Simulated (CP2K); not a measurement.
# C4H3Cl (SMILES C#C/C=C/Cl): PM6

What is the vertical ionisation energy of C4H3Cl at PM6? 

The calculation is run with CP2K 2026.2.

4 further runs of the same task are left out: 4 set aside as unsound or not needed.

## 1. Starting point

The species is C4H3Cl (8 atoms), meant as a singlet with charge 0. As SMILES, `C#C/C=C/Cl`. The shape is that of a GFN2-xTB optimisation.

Bond lengths: C1–C2 1.201 Å, C2–C3 1.408 Å, C3–C4 1.330 Å, C4–Cl5 1.716 Å, C1–H6 1.049 Å, C3–H7 1.081 Å, C4–H8 1.079 Å. Angles: C1–C2–C3 178.1°, C2–C3–C4 122.1°, C3–C4–Cl5 122.7°, C2–C1–H6 179.0°, C2–C3–H7 116.4°, C4–C3–H7 121.5°, C3–C4–H8 123.0°, Cl5–C4–H8 114.3°.

## 2. Energy and forces at PM6

Contents of job.inp:

```
&FORCE_EVAL
  METHOD Quickstep
  &DFT
    &QS
      METHOD PM6
      EPS_DEFAULT 1.0E-10
      &SE
        &COULOMB
          CUTOFF [angstrom] 50
          RC_RANGE [angstrom] 0
        &END
        &EXCHANGE
          CUTOFF [angstrom] 50
          RC_RANGE [angstrom] 0
        &END
      &END
    &END
    &POISSON
      PERIODIC NONE
      POISSON_SOLVER ANALYTIC
    &END
    &SCF
      SCF_GUESS ATOMIC
      EPS_SCF 1.0E-06
      MAX_SCF 40
      &OT
        MINIMIZER DIIS
        PRECONDITIONER FULL_SINGLE_INVERSE
      &END
      &OUTER_SCF
        EPS_SCF 1.0E-06
        MAX_SCF 8
      &END
    &END
    &PRINT
      &MOMENTS
        PERIODIC F
        REFERENCE COM
        MAX_MOMENT 1
      &END
      &MO_CUBES
        NLUMO 3
        NHOMO -1
        WRITE_CUBE F
      &END
      &HIRSHFELD OFF
      &END
    &END
  &END
  &SUBSYS
    &CELL
      ABC 12.9 12.9 15.3
      PERIODIC NONE
    &END
    &COORD
      UNIT bohr
      C     -0.8527389     1.9524083     3.5263045
      C     -0.0028157     0.9571274     1.6718029
      C      1.0747250    -0.1752532    -0.4815778
      C     -0.3222550    -1.3122447    -2.2357539
      Cl     0.9634958    -2.7026296    -4.8679345
      H     -1.6153379     2.7951506     5.1504674
      H      3.1099223    -0.0760048    -0.6365731
      H     -2.3550145    -1.4385729    -2.1267356
    &END
    &TOPOLOGY
      &CENTER_COORDINATES
      &END
    &END
  &END
  &PRINT
    &FORCES ON
    &END
  &END
&END

&GLOBAL
  PROJECT_NAME job
  RUN_TYPE ENERGY_FORCE
  PRINT_LEVEL MEDIUM
&END
```

Command:

```console
OMP_NUM_THREADS=1 cp2k.psmp job.inp > job.out
```

The program printed:

```text
CP2K| version string:                                       CP2K version 2026.2
[...]
 GLOBAL| Method name                                                        CP2K
[...]
 GLOBAL| Run type                                                   ENERGY_FORCE
[...]
                             - Atoms:                                          8
[...]
                             - Spherical basis functions:                     28
[...]
 Number of electrons:                                                         26
[...]
     1 OT DIIS     0.80E-01    0.0     0.23143434       -23.7654757106 -2.38E+01
[...]
    14 OT DIIS     0.80E-01    0.0     0.00000067       -28.7745959839 -2.25E-10
  *** SCF run converged in    14 steps ***
  Core-core repulsion energy [eV]:                           1582.47515193965842
  Core Hamiltonian energy [eV]:                             -1243.91348204106930
  Two-electron integral energy [eV]:                        -2243.11649306812114
  Electronic energy [eV]:                                   -2365.47172857513033
  Total energy [eV]:                                         -782.99657663547157
  Atomic reference energy [eV]:                               785.13372916786830
  Heat of formation [kcal/mol]:                                49.28391210215269
[...]
 SE_DIPOLE| Moment [Debye]          0.38010020      -0.42284405      -0.81715912
 SE_DIPOLE| Derivative [a.u.]       0.00000000       0.00000000       0.00000000
 *** WARNING in qs_scf_post_se.F:140 :: Printing of MO cube files not ***
 *** implemented for Semi-Empirical method.                           ***
 ENERGY| Total FORCE_EVAL ( QS ) energy [hartree]            -28.774595983920904
 FORCES| Atomic forces [hartree/bohr]
 FORCES|   Atom     x               y               z               |f|
 FORCES|      1 -8.87722386E-03  8.06461297E-03  1.71690127E-02   2.09432109E-02
 FORCES|      2  3.98554193E-03 -1.73787990E-03 -4.51999336E-03   6.27177096E-03
 FORCES|      3  4.73867386E-03  5.22407553E-04  4.41942625E-04   4.78782340E-03
 FORCES|      4 -7.79935607E-03 -3.59600917E-03 -5.09847129E-03   9.98777485E-03
 FORCES|      5  1.82564438E-03  2.11616230E-04  6.75082679E-05   1.83910745E-03
 FORCES|      6  3.18716079E-03 -2.86959532E-03 -6.48381427E-03   7.77382909E-03
 FORCES|      7  9.99849062E-03  1.49482503E-03  9.05667931E-04   1.01501010E-02
 FORCES|      8 -7.05893165E-03 -2.08997738E-03 -2.48185266E-03   7.76891976E-03
 FORCES| Sum     5.41233725E-16  2.77555756E-16 -1.01307851E-15
 FORCES| Total atomic force                                       1.18165105E-15
[...]
```

It took 1.5 s on 1 thread of Intel Xeon Platinum 8375C at 2.90GHz (Ice Lake), shared host; peak memory 0.18 GiB.

## 3. The doublet cation, same level

Contents of job.inp:

```
&GLOBAL
 PROJECT job
 RUN_TYPE ENERGY_FORCE
 PRINT_LEVEL MEDIUM
&END

&FORCE_EVAL
 METHOD QUICKSTEP
 &DFT
  CHARGE 1
  MULTIPLICITY 2
  UNRESTRICTED_KOHN_SHAM T
  &QS
   METHOD PM6
   EPS_DEFAULT 1.0E-10
   &SE
    &COULOMB
     CUTOFF [angstrom] 50
     RC_RANGE [angstrom] 0
    &END
    &EXCHANGE
     CUTOFF [angstrom] 50
     RC_RANGE [angstrom] 0
    &END
   &END
  &END
  &POISSON
   PERIODIC NONE
   POISSON_SOLVER ANALYTIC
  &END
  &SCF
   SCF_GUESS ATOMIC
   EPS_SCF 1.0E-06
   MAX_SCF 100
   &DIAGONALIZATION
    ALGORITHM STANDARD
   &END
   &MIXING
    METHOD DIRECT_P_MIXING
    ALPHA 0.4
   &END
  &END
  &PRINT
   &MOMENTS
    PERIODIC F
    REFERENCE COM
    MAX_MOMENT 1
   &END
   &MO ON
    ENERGIES T
    OCCUPATION_NUMBERS T
    NDIGITS 6
    &EACH
     QS_SCF 0
    &END
    ADD_LAST NUMERIC
   &END
   &HIRSHFELD OFF
   &END
  &END
 &END
 &SUBSYS
  &CELL
   ABC 12.9 12.9 15.3
   PERIODIC NONE
  &END
  &COORD
   UNIT bohr
   C     -0.8527389     1.9524083     3.5263045
   C     -0.0028157     0.9571274     1.6718029
   C      1.0747250    -0.1752532    -0.4815778
   C     -0.3222550    -1.3122447    -2.2357539
   Cl     0.9634958    -2.7026296    -4.8679345
   H     -1.6153379     2.7951506     5.1504674
   H      3.1099223    -0.0760048    -0.6365731
   H     -2.3550145    -1.4385729    -2.1267356
  &END
  &TOPOLOGY
   &CENTER_COORDINATES
   &END
  &END
 &END
 &PRINT
  &FORCES ON
  &END
 &END
&END
```

Command:

```console
OMP_NUM_THREADS=1 cp2k.psmp -i job.inp > job.out 2>&1
```

The program printed:

```text
CP2K| version string:                                       CP2K version 2026.2
[...]
 GLOBAL| Method name                                                        CP2K
[...]
 GLOBAL| Run type                                                   ENERGY_FORCE
[...]
                             - Atoms:                                          8
[...]
                             - Spherical basis functions:                     28
[...]
 Number of electrons:                                                         13
[...]
     1 P_Mix/Diag. 0.40E+00    0.0     0.38183253       -22.8249903449 -2.28E+01
[...]
    26 DIIS/Diag.  0.25E-06    0.0     0.00000080       -28.4282452029 -1.06E-12
  *** SCF run converged in    26 steps ***
  Core-core repulsion energy [eV]:                           1582.47515193965842
  Core Hamiltonian energy [eV]:                             -1201.67438123277157
  Two-electron integral energy [eV]:                        -2308.74532658139560
  Electronic energy [eV]:                                   -2356.04704452346914
  Total energy [eV]:                                         -773.57189258381095
  Atomic reference energy [eV]:                               785.13372916786830
  Heat of formation [kcal/mol]:                               266.62230669569078
[...]
 SE_DIPOLE| Moment [Debye]          0.61329381      -1.25725259      -2.28685255
 SE_DIPOLE| Derivative [a.u.]       0.00000000       0.00000000       0.00000000
 ENERGY| Total FORCE_EVAL ( QS ) energy [hartree]            -28.428245202879445
 FORCES| Atomic forces [hartree/bohr]
 FORCES|   Atom     x               y               z               |f|
 FORCES|      1 -1.71373443E-02  1.85213704E-02  3.66564677E-02   4.45019815E-02
 FORCES|      2  2.64984955E-02 -2.92204107E-02 -5.61409099E-02   6.86134421E-02
 FORCES|      3  2.58746022E-02  4.33263262E-02  7.16605189E-02   8.76464235E-02
 FORCES|      4 -2.21038792E-02 -5.30725484E-02 -8.89928714E-02   1.05948138E-01
 FORCES|      5 -1.42782287E-02  1.84944555E-02  3.45545481E-02   4.17124620E-02
 FORCES|      6 -7.15751106E-04  1.67562832E-03  2.09934219E-03   2.77979631E-03
 FORCES|      7  1.82824774E-02  2.33765809E-03  1.06457126E-03   1.84620404E-02
 FORCES|      8 -1.64203717E-02 -2.06247939E-03 -9.01666797E-04   1.65739383E-02
 FORCES| Sum    -1.24900090E-16 -3.40005801E-16 -7.32053307E-16
 FORCES| Total atomic force                                       8.16765585E-16
[...]
```

Run time: 1 s. Hardware: 1 thread of Intel Xeon Platinum 8375C at 2.90GHz (Ice Lake), shared host; peak memory 0.19 GiB.

## 4. Results

Level: PM6.

| quantity | value |
| --- | --- |
| singlet C4H3Cl: total energy | -28.77460 Eh |
| singlet C4H3Cl: dipole moment | 1.00 D |
| singlet C4H3Cl: heat of formation at this unrelaxed shape | 49.3 kcal/mol |
| singlet C4H3Cl: largest force on an atom | 1.077 eV/Å |
| doublet cation: total energy | -28.42825 Eh |
| doublet cation: HOMO energy (highest over α and β) | -15.79 eV |
| doublet cation: heat of formation at this unrelaxed shape | 266.6 kcal/mol |
| doublet cation: largest force on an atom | 5.448 eV/Å |
| vertical ionisation energy (to the doublet cation) | 9.425 eV |

In words: Removing an electron at fixed nuclei costs 9.42 eV (217 kcal/mol). The largest force (singlet C4H3Cl) is 1.08 eV/Å: the shape isn't a stationary point for this species at this level.
